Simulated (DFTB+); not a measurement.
**C6H12 (2-methyl-2-pentene): DFTB2-D4**

Aim: the energy change on altering one bond length of C6H12 (2-methyl-2-pentene) at DFTB2-D4, from 2 runs. 

The calculation is run with DFTB+ 25.1.

6 further runs of the same task are left out: 1 that didn't finish, 5 set aside as unsound or not needed.

## (1) The system as given

C6H12 has 18 atoms, charge 0, and is taken as a singlet. SMILES: `CCC=C(C)C`. Geometry: relaxed at GFN2-xTB. This is one conformer, not always the lowest.

Some bond lengths: C1–C2 1.530 Å, C2–C3 1.499 Å, C3–C4 1.327 Å, C4–C5 1.502 Å, C4–C6 1.500 Å, C1–H7 1.088 Å, C1–H8 1.088 Å, C1–H9 1.088 Å, C2–H10 1.090 Å, C2–H11 1.093 Å, C3–H12 1.083 Å, C5–H13 1.090 Å, C5–H14 1.087 Å, C5–H15 1.090 Å, C6–H16 1.090 Å, C6–H17 1.090 Å. Some angles: C1–C2–C3 110.8°, C2–C3–C4 127.9°, C3–C4–C5 121.2°, C3–C4–C6 125.3°, C5–C4–C6 113.6°, C1–C2–H10 109.4°, C1–C2–H11 108.9°, C3–C2–H10 111.3°, C3–C2–H11 108.7°, C2–C1–H7 110.5°.

## (2) Energy and forces at DFTB2-D4

dftb_in.hsd reads:

```
Geometry {
  TypeNames {
    "C" "H"
  }
  TypesAndCoordinates [Angstrom] {
    1 -2.131680 -1.191440 -0.577650
    1 -0.862280 -1.377250 0.256850
    1 -0.326070 -0.054620 0.713700
    1 0.725580 0.604830 0.244460
    1 1.129420 1.933350 0.817380
    1 1.622590 0.130650 -0.860750
    2 -2.892260 -0.668980 -0.001550
    2 -2.531070 -2.155450 -0.884670
    2 -1.913860 -0.604930 -1.467380
    2 -0.122320 -1.923400 -0.327810
    2 -1.101900 -1.981700 1.135890
    2 -0.906280 0.402650 1.506110
    2 2.146770 1.880970 1.204630
    2 0.465960 2.235690 1.623400
    2 1.110140 2.701060 0.044150
    2 2.618890 -0.076370 -0.468940
    2 1.720990 0.910700 -1.615000
    2 1.247360 -0.765750 -1.342830
  }
}

Hamiltonian = DFTB {
  SCC = Yes
  SlaterKosterFiles = Type2FileNames {
    Prefix = "slakos/"
    Separator = ""
    Suffix = ".spl"
    LowerCaseTypeName = Yes
  }
  MaxAngularMomentum {
    C = "p"
    H = "s"
  }
  Charge = 0
  SCCTolerance = 1e-08
  MaxSCCIterations = 300
  Filling = Fermi {
    Temperature [Kelvin] = 300
  }
  SpinPolarisation = Colinear {
    UnpairedElectrons = 0
  }
  SpinConstants {
    ShellResolvedSpin = No
    C = -0.023
    H = -0.072
  }
  Dispersion = DftD4 {
    s6 = 1.0
    s8 = 1.2916225
    s9 = 0.0
    a1 = 0.5965326
    a2 = 4.8778602
  }
}

Analysis {
  PrintForces = Yes
}

Options {
  WriteResultsTag = Yes
}

InputVersion = 25.1
```

Launch:

```console
$ dftb+ > run.log
```

Log:

```text
|  DFTB+ development version (commit: a23bfb2)

Reading input file 'dftb_in.hsd'
Parser version: 14

--------------------------------------------------------------------------------
Reading SK-files:
./slakos/cc.spl
./slakos/ch.spl
./slakos/hh.spl
Done.

Processed input in HSD format written to 'dftb_pin.hsd'

Starting initialization...
--------------------------------------------------------------------------------
OpenMP threads:              1
Chosen random seed:          263066317
Current stacksize:           unlimited
Mode:                        Static calculation
Self consistent charges:     Yes
SCC-tolerance:                 0.100000E-07
Max. scc iterations:                    300
Shell resolved Hubbard:      No
Spin polarisation:           Yes
Nr. of up electrons:            18.000000
Nr. of down electrons:          18.000000
Periodic boundaries:         No
Electronic solver:           Relatively robust
Mixer:                       Broyden mixer
Mixing parameter:                  0.200000
Nr. of chrg. vec. in memory:            300
Max. SCC-cycles:                        300
Electronic temperature:              0.950045E-03 H      0.258520E-01 eV
Initial charges:             Set automatically (system chrg:   0.000E+00)
Included shells:             C:  s, p
                             H:  s
Using DFT-D4 dispersion corrections
Spin coupling constants:     C   1(s)-1(s):  -0.230000E-01
                             C   1(s)-2(p):  -0.230000E-01
                             C   2(p)-1(s):  -0.230000E-01
                             C   2(p)-2(p):  -0.230000E-01
                             H   1(s)-1(s):  -0.720000E-01
Extra options:
                             Mulliken analysis
                             Force calculation
Force type                   original

--------------------------------------------------------------------------------

***  Geometry step: 0

 iSCC Total electronic   Diff electronic      SCC error
    1   -0.15084978E+02    0.00000000E+00    0.48967481E+00
    2   -0.15087663E+02   -0.15084978E+02    0.57846952E-01
    3   -0.15089021E+02   -0.26852773E-02    0.35922311E-01
    4   -0.15090005E+02   -0.13576036E-02    0.50115323E-02
    5   -0.15090018E+02   -0.98400229E-03    0.21510806E-02
    6   -0.15090019E+02   -0.13137513E-04    0.83503152E-03
    7   -0.15090019E+02   -0.70636387E-06    0.99457643E-04
    8   -0.15090019E+02   -0.12478370E-06    0.37337103E-05
    9   -0.15090019E+02   -0.27017233E-08    0.20727791E-05
   10   -0.15090019E+02   -0.48050453E-11    0.42586613E-06
   11   -0.15090019E+02   -0.15045742E-11    0.10371665E-06
   12   -0.15090019E+02   -0.15809576E-12    0.26454632E-07
   13   -0.15090019E+02   -0.17763568E-14    0.35810966E-08

Total Energy:                      -14.8319292946 H         -403.5973 eV
Extrapolated to 0K:                -14.8319292946 H         -403.5973 eV
Total Mermin free energy:          -14.8319292946 H         -403.5973 eV
Force related energy:              -14.8319292946 H         -403.5973 eV

--------------------------------------------------------------------------------
--------------------------------------------------------------------------------
SCC                                    +       0.01 ( 82.9%)       0.02 ( 92.0%)
--------------------------------------------------------------------------------
Missing                                +       0.00 ( 17.1%)       0.00 (  8.0%)
Total                                  =       0.01 (100.0%)       0.03 (100.0%)
--------------------------------------------------------------------------------
```

detailed.out:

```text
Fermi distribution function

Calculation with static geometry

********************************************************************************
 iSCC Total electronic   Diff electronic      SCC error
   13   -0.15090019E+02   -0.17763568E-14    0.35810966E-08
********************************************************************************

 Total charge:    -0.00000000

 Atomic gross charges (e)
 Atom           Charge
    1      -0.18061429
    2      -0.06579684
    3      -0.13011809
    4       0.01800904
    5      -0.17925685
    6      -0.17672020
    7       0.05935310
    8       0.05516291
    9       0.06131834
   10       0.05135035
   11       0.04973733
   12       0.06386418
   13       0.06266073
   14       0.06013693
   15       0.06278145
   16       0.06302490
   17       0.06181937
   18       0.06328764

Nr. of electrons (up):     18.00000000
Atom populations (up)
 Atom       Population
    1       2.09030714
    2       2.03289842
    3       2.06505905
    4       1.99099548
    5       2.08962843
    6       2.08836010
    7       0.47032345
    8       0.47241854
    9       0.46934083
   10       0.47432482
   11       0.47513133
   12       0.46806791
   13       0.46866964
   14       0.46993154
   15       0.46860927
   16       0.46848755
   17       0.46909031
   18       0.46835618

[... 156 lines left out ...]
Band energy:                        -7.1805498149 H         -195.3927 eV
[... 5 lines left out ...]
Spin  down
Fermi level:                        -0.1173169041 H           -3.1924 eV
Band energy:                        -7.1805498149 H         -195.3927 eV
TS:                                  0.0000000000 H            0.0000 eV
Band free energy (E-TS):            -7.1805498149 H         -195.3927 eV
Extrapolated E(0K):                 -7.1805498149 H         -195.3927 eV
Input / Output electrons (down):     18.0000000000     18.0000000000

Energy H0:                         -15.0954296474 H         -410.7675 eV
Energy SCC:                          0.0054108520 H            0.1472 eV
Energy SPIN:                         0.0000000000 H            0.0000 eV
Total Electronic energy:           -15.0900187953 H         -410.6203 eV
Repulsive energy:                    0.2643282252 H            7.1927 eV
Dispersion energy:                  -0.0062387246 H           -0.1698 eV
Total energy:                      -14.8319292946 H         -403.5973 eV
Extrapolated to 0:                 -14.8319292946 H         -403.5973 eV
Total Mermin free energy:          -14.8319292946 H         -403.5973 eV
Force related energy:              -14.8319292946 H         -403.5973 eV

Non-constrained calculation

SCC converged

Total Forces
    1      0.014839262932     -0.001618760380      0.009696074058
    2     -0.009964083254      0.013490903721     -0.009073657563
    3     -0.016823193862     -0.017763621473      0.002480988343
[... 14 lines of this table left out ...]
   18     -0.002053663824     -0.006068466178     -0.003101805596

Maximal derivative component:        0.249594E-01 au

Dipole moment:    0.08136972    0.02219967   -0.06983933 au
Dipole moment:    0.20682121    0.05642594   -0.17751388 Debye
```

Run time: 0.06 s. Hardware: 1 thread of Intel Xeon Platinum 8488C (Sapphire Rapids), shared host.

## (3) The distorted shape

start.gen reads:

```
18 C
C H
   1  1     -2.399788     -1.852763     -0.806078
   2  1     -1.130388     -2.038573      0.028422
   3  1     -0.326070     -0.054620      0.713700
   4  1      0.725580      0.604830      0.244460
   5  1      1.129420      1.933350      0.817380
   6  1      1.622590      0.130650     -0.860750
   7  2     -3.160368     -1.330303     -0.229978
   8  2     -2.799178     -2.816773     -1.113098
   9  2     -2.181968     -1.266253     -1.695808
  10  2     -0.390428     -2.584723     -0.556238
  11  2     -1.370008     -2.643023      0.907462
  12  2     -0.906280      0.402650      1.506110
  13  2      2.146770      1.880970      1.204630
  14  2      0.465960      2.235690      1.623400
  15  2      1.110140      2.701060      0.044150
  16  2      2.618890     -0.076370     -0.468940
  17  2      1.720990      0.910700     -1.615000
  18  2      1.247360     -0.765750     -1.342830
```

dftb_in.hsd reads:

```
Geometry = GenFormat {
  <<< "start.gen"
}

Hamiltonian = DFTB {
  SCC = Yes
  SlaterKosterFiles = Type2FileNames {
    Prefix = "slakos/"
    Separator = ""
    Suffix = ".spl"
    LowerCaseTypeName = Yes
  }
  MaxAngularMomentum {
    C = "p"
    H = "s"
  }
  SCCTolerance = 1e-08
  MaxSCCIterations = 300
  Filling = Fermi {
    Temperature [Kelvin] = 300
  }
  SpinPolarisation = Colinear {
    UnpairedElectrons = 0
  }
  SpinConstants {
    ShellResolvedSpin = No
    C = -0.023
    H = -0.072
  }
  Dispersion = DftD4 {
    s6 = 1.0
    s8 = 1.2916225
    s9 = 0.0
    a1 = 0.5965326
    a2 = 4.8778602
  }
}

Analysis {
  PrintForces = Yes
}

Options {
  WriteResultsTag = Yes
}

InputVersion = 25.1
```

Launch:

```console
$ dftb+ > output.log
```

Log:

```text
|  DFTB+ development version (commit: a23bfb2)

Reading input file 'dftb_in.hsd'
Parser version: 14

--------------------------------------------------------------------------------
Reading SK-files:
./slakos/cc.spl
./slakos/ch.spl
./slakos/hh.spl
Done.

Processed input in HSD format written to 'dftb_pin.hsd'

Starting initialization...
--------------------------------------------------------------------------------
OpenMP threads:              1
Chosen random seed:          263066389
Current stacksize:           unlimited
Mode:                        Static calculation
Self consistent charges:     Yes
SCC-tolerance:                 0.100000E-07
Max. scc iterations:                    300
Shell resolved Hubbard:      No
Spin polarisation:           Yes
Nr. of up electrons:            18.000000
Nr. of down electrons:          18.000000
Periodic boundaries:         No
Electronic solver:           Relatively robust
Mixer:                       Broyden mixer
Mixing parameter:                  0.200000
Nr. of chrg. vec. in memory:            300
Max. SCC-cycles:                        300
Electronic temperature:              0.950045E-03 H      0.258520E-01 eV
[... 1 set-up line as earlier in the session ...]
Included shells:             C:  s, p
                             H:  s
Using DFT-D4 dispersion corrections
Spin coupling constants:     C   1(s)-1(s):  -0.230000E-01
                             C   1(s)-2(p):  -0.230000E-01
                             C   2(p)-1(s):  -0.230000E-01
                             C   2(p)-2(p):  -0.230000E-01
                             H   1(s)-1(s):  -0.720000E-01
Extra options:
                             Mulliken analysis
                             Force calculation
Force type                   original

--------------------------------------------------------------------------------

***  Geometry step: 0

 iSCC Total electronic   Diff electronic      SCC error
    1   -0.14944592E+02    0.00000000E+00    0.52785172E+00
    2   -0.14931149E+02   -0.14944592E+02    0.25718880E+00
    3   -0.14951668E+02    0.13442869E-01    0.10469749E+00
    4   -0.14954929E+02   -0.20518883E-01    0.29265284E-01
    5   -0.14955240E+02   -0.32610097E-02    0.46006200E-02
    6   -0.14955250E+02   -0.31062874E-03    0.24074632E-02
    7   -0.14955255E+02   -0.10714861E-04    0.93071974E-03
    8   -0.14955255E+02   -0.49752660E-05    0.38350449E-04
    9   -0.14955255E+02   -0.18906512E-06    0.27663176E-04
   10   -0.14955255E+02   -0.25303404E-08    0.40334527E-05
   11   -0.14955255E+02   -0.27248248E-09    0.81202677E-06
   12   -0.14955255E+02   -0.54534155E-12    0.25265671E-06
   13   -0.14955255E+02   -0.92370556E-13    0.22035337E-07
   14   -0.14955255E+02   -0.40856207E-13    0.16250183E-08

Total Energy:                      -14.7300161563 H         -400.8241 eV
Extrapolated to 0K:                -14.7300161563 H         -400.8241 eV
Total Mermin free energy:          -14.7300161563 H         -400.8241 eV
Force related energy:              -14.7300161563 H         -400.8241 eV

--------------------------------------------------------------------------------
--------------------------------------------------------------------------------
SCC                                    +       0.01 ( 83.6%)       0.03 ( 92.6%)
--------------------------------------------------------------------------------
Missing                                +       0.00 ( 16.4%)       0.00 (  7.4%)
Total                                  =       0.02 (100.0%)       0.03 (100.0%)
--------------------------------------------------------------------------------
```

detailed.out:

```text
Fermi distribution function

Calculation with static geometry

********************************************************************************
 iSCC Total electronic   Diff electronic      SCC error
   14   -0.14955255E+02   -0.40856207E-13    0.16250183E-08
********************************************************************************

 Total charge:    -0.00000000

 Atomic gross charges (e)
 Atom           Charge
    1      -0.16869686
    2      -0.12898861
    3      -0.21405431
    4       0.04837467
    5      -0.16891530
    6      -0.17437728
    7       0.06185134
    8       0.06768487
    9       0.06259853
   10       0.06742218
   11       0.06623311
   12       0.09922975
   13       0.06507556
   14       0.06211116
   15       0.06513728
   16       0.06246645
   17       0.05974592
   18       0.06710155

Nr. of electrons (up):     18.00000000
Atom populations (up)
 Atom       Population
    1       2.08434843
    2       2.06449431
    3       2.10702716
    4       1.97581267
    5       2.08445765
    6       2.08718864
    7       0.46907433
    8       0.46615756
    9       0.46870074
   10       0.46628891
   11       0.46688345
   12       0.45038512
   13       0.46746222
   14       0.46894442
   15       0.46743136
   16       0.46876678
   17       0.47012704
   18       0.46644922

[... 156 lines left out ...]
Band energy:                        -7.0866061518 H         -192.8364 eV
[... 5 lines left out ...]
Spin  down
Fermi level:                        -0.1598590687 H           -4.3500 eV
Band energy:                        -7.0866061518 H         -192.8364 eV
TS:                                  0.0000000000 H            0.0000 eV
Band free energy (E-TS):            -7.0866061518 H         -192.8364 eV
Extrapolated E(0K):                 -7.0866061518 H         -192.8364 eV
Input / Output electrons (down):     18.0000000000     18.0000000000

Energy H0:                         -14.9629306583 H         -407.1621 eV
Energy SCC:                          0.0076751997 H            0.2089 eV
Energy SPIN:                         0.0000000000 H            0.0000 eV
Total Electronic energy:           -14.9552554585 H         -406.9532 eV
Repulsive energy:                    0.2310706863 H            6.2878 eV
Dispersion energy:                  -0.0058313840 H           -0.1587 eV
Total energy:                      -14.7300161563 H         -400.8241 eV
Extrapolated to 0:                 -14.7300161563 H         -400.8241 eV
Total Mermin free energy:          -14.7300161563 H         -400.8241 eV
Force related energy:              -14.7300161563 H         -400.8241 eV

Non-constrained calculation

SCC converged

Total Forces
    1      0.030515698929      0.012436248139      0.020010106958
    2     -0.003281049367      0.063664229812      0.002833909683
    3     -0.031370604395     -0.073872391753     -0.025570027686
[... 14 lines of this table left out ...]
   18     -0.003132388298     -0.006365882285     -0.002065362594

Maximal derivative component:        0.738724E-01 au

Dipole moment:    0.08385573    0.07747608   -0.10215440 au
Dipole moment:    0.21314002    0.19692456   -0.25965061 Debye
```

Run time: 0.06 s. Hardware: 1 thread of Intel Xeon Platinum 8488C (Sapphire Rapids), shared host.

## (4) Outcome

Level: DFTB2-D4.

| quantity | value |
| --- | --- |
| first shape: total energy | -14.83193 Eh |
| first shape: dipole moment | 0.28 D |
| first shape: HOMO energy | -6.04 eV |
| first shape: LUMO energy | -0.35 eV |
| first shape: HOMO–LUMO gap | 5.69 eV |
| first shape: dispersion energy | -16.38 kJ/mol |
| first shape: largest force on an atom | 1.593 eV/Å |
| distorted shape: total energy | -14.73002 Eh |
| distorted shape: dipole moment | 0.39 D |
| distorted shape: HOMO energy | -6.18 eV |
| distorted shape: LUMO energy | -2.52 eV |
| distorted shape: HOMO–LUMO gap | 3.65 eV |
| distorted shape: dispersion energy | -15.31 kJ/mol |
| distorted shape: largest force on an atom | 4.331 eV/Å |
| energy change with the C2–C3 bond stretched from 1.499 to 2.248 Å | 2.773 eV |

What this shows: With the C2–C3 bond stretched from 1.499 to 2.248 Å the energy rises by 2.77 eV (64 kcal/mol). The first shape isn't relaxed at this level, so the change isn't measured from a minimum. The largest force (first shape) is 1.59 eV/Å: the shape isn't a stationary point for this species at this level. The dipole (first shape) comes from point charges on the atoms alone, without atomic dipoles, so it is partial. The dipole (distorted shape) comes from point charges on the atoms alone, without atomic dipoles, so it is partial.
